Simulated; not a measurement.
Input file:

```yaml
crystal:
  periodic: [false, false, false]
  atoms:
    - {symbol: Br, position_ang: [0.000000, 0.000000, 0.000000]}
    - {symbol: Na, position_ang: [0.000000, 0.000000, 1.969000]}
basis:
  gaussian: {orbitals: cc-pVDZ}
magnetization: {spin_polarized: false}
correlation: {method: bccd_t, electrons: outside_noble_gas}
scf: {lower_state_search: off}
output: {forces: true}
```

```sh
$ dft run in.yaml --threads 1 --pin off --events-out ev --progress --plain --max-ram 2393MiB
```

Output:

```
these checks for a lower state are left out or cut short: starts, cluster_reference, orbital_swaps, neighbouring_geometries, increment
485 factors; integrals over basis functions are off by at most 2.8e-4 eV
mean field evaluation 1: about -74401.9849 eV, gradient 1.4e1 eV
mean field evaluation 2: about -74402.0306 eV, gradient 1.4e1 eV
mean field evaluation 4: about -74402.6755 eV, gradient 4.4e-1 eV
mean field evaluation 8: about -74402.6790 eV, gradient 2.6e-4 eV
mean field -74402.67901750 eV, -2734.2480219459 hartree, gradient 2.6e-6 eV, S^2 0.000000; 0 other end points of the search recorded, 0 dependent functions left out
19 core orbitals not correlated: weight in the atoms' cores, before any rotation towards them, 0.996 or more for the frozen orbitals, at most 0.003 for the correlated occupied ones
reference -74402.67901750 eV, -2734.2480219459 hartree; 4, 4 occupied and 22, 22 virtual orbitals, 485 factors
second order -3.25624630 eV of doubles, -0.00000000 eV of singles
cycle   1  -3.49190145 eV  change   -2.4e-1 eV  update   3.1e-2
cycle   2  -3.53664577 eV  change   -4.5e-2 eV  update   9.2e-3
cycle   3  -3.54291428 eV  change   -6.3e-3 eV  update   4.3e-3
cycle   4  -3.54246098 eV  change    4.5e-4 eV  update   1.4e-3
cycle   5  -3.54194020 eV  change    5.2e-4 eV  update   5.3e-4
cycle   6  -3.54183609 eV  change    1.0e-4 eV  update   1.9e-4
cycle   7  -3.54185822 eV  change   -2.2e-5 eV  update   5.1e-5
cycle   8  -3.54186517 eV  change   -7.0e-6 eV  update   1.5e-5
cycle   9  -3.54186589 eV  change   -7.2e-7 eV  update   3.8e-6
perturbative correction -0.04619113 eV, -0.0016974926 hartree
the calculation of the forces begins
mean field evaluation 16: about -74402.6790 eV, gradient 2.6e-6 eV
Total energy: -74406.26707451 eV, -2734.3798806092 hartree
Atom 0 at     0.000000     0.000000     0.000000 Å, force     0.000000     0.000000   -10.242248 eV/Å
Atom 1 at     0.000000     0.000000     1.969000 Å, force     0.000000    -0.000000    10.242248 eV/Å
Dipole moment:    -0.000000     0.000000     1.481893 e Å
Checks for a lower state left out: starts, cluster_reference, orbital_swaps, neighbouring_geometries, increment
```

Forces (eV/Å):
```
Br    0.000   0.000 -10.242
Na    0.000   0.000  10.242
```

Ran on 1 thread of INTEL XEON PLATINUM 8581C, shared host: 1.1 s wall, 0.11 GiB peak host memory.

Hardware used: one thread of Intel Xeon Platinum 8581C. The machine was shared, and the program was a development build.
